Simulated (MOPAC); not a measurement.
# C6H6 (Benzvalene): RM1

What is the vertical ionisation energy of C6H6 (Benzvalene) at RM1? 

The results are computed with MOPAC 23.2.5.

6 further runs of the same task are left out: 6 set aside as unsound or not needed.

### 1 The system as given

C6H6: 12 atoms, total charge 0, spin state singlet. As SMILES, `C1=CC2C3C1C23`. Geometry: optimised at RM1. This is one conformer, not always the lowest.

Bond lengths: C1–C2 1.347 Å, C2–C3 1.493 Å, C3–C4 1.544 Å, C1–C5 1.493 Å, C4–C5 1.544 Å, C3–C6 1.544 Å, C4–C6 1.473 Å, C5–C6 1.544 Å, C1–H7 1.081 Å, C2–H8 1.081 Å, C3–H9 1.089 Å, C4–H10 1.072 Å, C5–H11 1.089 Å, C6–H12 1.072 Å. Some angles: C1–C2–C3 106.4°, C2–C1–C5 106.4°, C2–C3–C4 107.3°, C2–C3–C6 107.3°, C4–C3–C6 57.0°, C3–C4–C5 90.4°, C3–C4–C6 61.5°, C5–C4–C6 61.5°, C1–C5–C4 107.3°, C1–C5–C6 107.3°.

### 2 The harmonic vibrations at RM1

The input, input.mop:

```
RM1 THERMO(298,398,100) FORCE AUX(PRECISION=6) T=10M THREADS=1
Benzvalene

C     -0.520287 1    -1.181469 1    -0.599361 1
C     -0.069413 1    -1.262884 1     0.667100 1
C      0.412180 1     0.102231 1     1.031623 1
C      0.907490 1     0.775982 1    -0.265742 1
C     -0.320928 1     0.234607 1    -1.027525 1
C     -0.435433 1     1.116219 1     0.234254 1
H     -0.949789 1    -1.943914 1    -1.234206 1
H     -0.033799 1    -2.109318 1     1.338750 1
H      0.831607 1     0.314292 1     2.013919 1
H      1.832546 1     1.225983 1    -0.566220 1
H     -0.605367 1     0.573755 1    -2.022445 1
H     -1.044983 1     1.954994 1     0.505238 1
```

On the command line:

```bash
mopac input.mop
```

input.out:

```text
MOPAC v23.2.5
RM1 CALCULATION RESULTS
[...]
           Empirical Formula: C6 H6  =    12 atoms
      MOLECULAR POINT GROUP   :   C2v
[...]
 DIPOLE           X         Y         Z       TOTAL
 POINT-CHG.     0.000     0.075    -0.000     0.075
 HYBRID        -0.000     0.437    -0.000     0.437
 SUM           -0.000     0.512    -0.000     0.512
          GRADIENT NORM =   0.01879
[...]
          ZERO POINT ENERGY      62.369 KCAL/MOL
[...]
 FREQUENCY           439.26         C  4 -- C  6         +10.4% ( 88.7%)      0.0%
[...]
 FREQUENCY           449.53         C  1 -- C  2         +20.4% (101.2%)      0.0%
[...]
 FREQUENCY          3156.76         C  1 -- H  7         +48.1% ( 70.8%)    100.0%
[...]
 FREQUENCY          3172.24         C  2 -- H  8         +46.2% ( 69.7%)    100.0%
[...]
 FREQUENCY          3245.78         C  4 -- H 10         +48.3% ( 70.8%)    100.0%
[...]
 FREQUENCY          3255.52         C  4 -- H 10         +47.3% ( 70.5%)    100.0%
[...]
   TEMP. (K)   PARTITION FUNCTION   H.O.F.    ENTHALPY  HEAT CAPACITY ENTROPY
                                   KCAL/MOL   CAL/MOLE    CAL/K/MOL  CAL/K/MOL
 298.00  VIB.     0.1577D+01                   868.3995    10.7500     3.8199
         ROT.     0.3537D+05                   888.2803     2.9808    23.7939
         INT.     0.5579D+05                  1756.6798    13.7308    27.6138
         TRA.     0.6674D+27                  1480.4672     4.9680    38.9795
         TOT.                      103.768    3237.1470    18.6988    66.5933
 298.00  VIB.     0.1577D+01                   868.3995    10.7500     3.8199
         ROT.     0.3537D+05                   888.2803     2.9808    23.7939
[...]
           FORCE CONSTANT IN CARTESIAN COORDINATES (Millidynes/A)
    ATOM   CHEMICAL       X               Y               Z
   NUMBER   SYMBOL  FORCE CONSTANT  FORCE CONSTANT  FORCE CONSTANT
      1       C       13.670678        9.753597        2.310177
      2       C       13.670705        9.753569        2.310177
      3       C       12.074357        8.044581        3.210543
      4       C        4.602087        6.227126       11.697793
      5       C       12.074366        8.044572        3.210543
      6       C        4.602087        6.226929       11.697989
      7       H        2.695232        3.535471        0.349040
      8       H        2.695263        3.535440        0.349040
      9       H        5.150891        1.043878        0.491612
     10       H        0.576005        2.442348        3.821620
[...]
 * JOB ENDED NORMALLY *
[...]
```

Wall time 0.14 s (1 thread of Arm Neoverse N1, shared host).

### 3 The doublet cation: the energy at RM1

The input, run.mop:

```
RM1 1SCF DISP CHARGE=1 AUX(PRECISION=9) THREADS=1


C     -0.520287 1    -1.181469 1    -0.599361 1
C     -0.069413 1    -1.262884 1     0.667100 1
C      0.412180 1     0.102231 1     1.031623 1
C      0.907490 1     0.775982 1    -0.265742 1
C     -0.320928 1     0.234607 1    -1.027525 1
C     -0.435433 1     1.116219 1     0.234254 1
H     -0.949789 1    -1.943914 1    -1.234206 1
H     -0.033799 1    -2.109318 1     1.338750 1
H      0.831607 1     0.314292 1     2.013919 1
H      1.832546 1     1.225983 1    -0.566220 1
H     -0.605367 1     0.573755 1    -2.022445 1
H     -1.044983 1     1.954994 1     0.505238 1
```

On the command line:

```bash
mopac run.mop
```

run.out (excerpt; [...] marks lines left out):

```text
MOPAC v23.2.5
RM1 CALCULATION RESULTS
[...]
           Empirical Formula: C6 H6  =    12 atoms
      MOLECULAR POINT GROUP   :   C2v
[...]
     SCF FIELD WAS ACHIEVED
[...]
                              SUM =        306.49704 KCAL/MOL = FINAL HEAT OF FORMATION
          TOTAL ENERGY            =       -823.69625 EV
          ELECTRONIC ENERGY       =      -3381.05923 EV
          CORE-CORE REPULSION     =       2557.36298 EV
          COSMO AREA              =        116.55 SQUARE ANGSTROMS
          COSMO VOLUME            =        105.89 CUBIC ANGSTROMS
          IONIZATION POTENTIAL    =         16.146693 EV
          ALPHA SOMO LUMO (EV)    =        -16.147 -6.084
          BETA  SOMO LUMO (EV)    =        -16.406 -8.382
          NO. OF ALPHA ELECTRONS  =         15
          NO. OF BETA  ELECTRONS  =         14
          MOLECULAR WEIGHT        =         78.1134         POINT GROUP:  C2v
[...]
                             CARTESIAN COORDINATES
   1    C       -0.520287000    -1.181469000    -0.599361000
[...]
              NET ATOMIC CHARGES AND DIPOLE CONTRIBUTIONS
  ATOM NO.   TYPE          CHARGE      No. of ELECS.   s-Pop       p-Pop
    1          C           0.118035        3.8820     1.23534     2.64663
    2          C           0.118034        3.8820     1.23534     2.64663
    3          C          -0.162168        4.1622     1.20682     2.95535
    4          C          -0.061515        4.0615     1.21041     2.85110
    5          C          -0.162171        4.1622     1.20682     2.95535
    6          C          -0.061518        4.0615     1.21041     2.85111
    7          H           0.187558        0.8124     0.81244
    8          H           0.187560        0.8124     0.81244
    9          H           0.194502        0.8055     0.80550
   10          H           0.223589        0.7764     0.77641
   11          H           0.194502        0.8055     0.80550
   12          H           0.223591        0.7764     0.77641
 DIPOLE           X         Y         Z       TOTAL
 POINT-CHG.    -0.356    -1.455     0.033     1.498
 HYBRID        -0.042    -0.171     0.004     0.176
 SUM           -0.398    -1.626     0.037     1.674
[...]
                    (S**2)  =    0.756505
[...]
 * JOB ENDED NORMALLY *
[...]
```

Run time: 0.04 s. Hardware: 1 thread of Arm Neoverse N1, shared host.

### 4 Summary of results

At RM1:

| quantity | value |
| --- | --- |
| run 2, RM1: heat of formation | 103.8 kcal/mol |
| run 2, RM1: lowest harmonic wavenumber | 439 cm⁻¹ |
| run 2, RM1: highest harmonic wavenumber | 3256 cm⁻¹ |
| run 2, RM1: zero-point energy | 261.0 kJ/mol |
| doublet cation: total energy | -30.27028 Eh |
| doublet cation: HOMO energy (over α and β) | -16.15 eV |
| doublet cation: LUMO energy (over α and β) | -8.38 eV |
| doublet cation: heat of formation | 306.5 kcal/mol |
| doublet cation: ⟨S²⟩ | 0.757 |
| vertical ionisation energy (to the doublet cation) | 8.791 eV |

In words: The vertical ionisation energy comes to 8.79 eV (848 kJ/mol). All 30 modes (run 2, RM1) are real, so the shape is a minimum at this level.
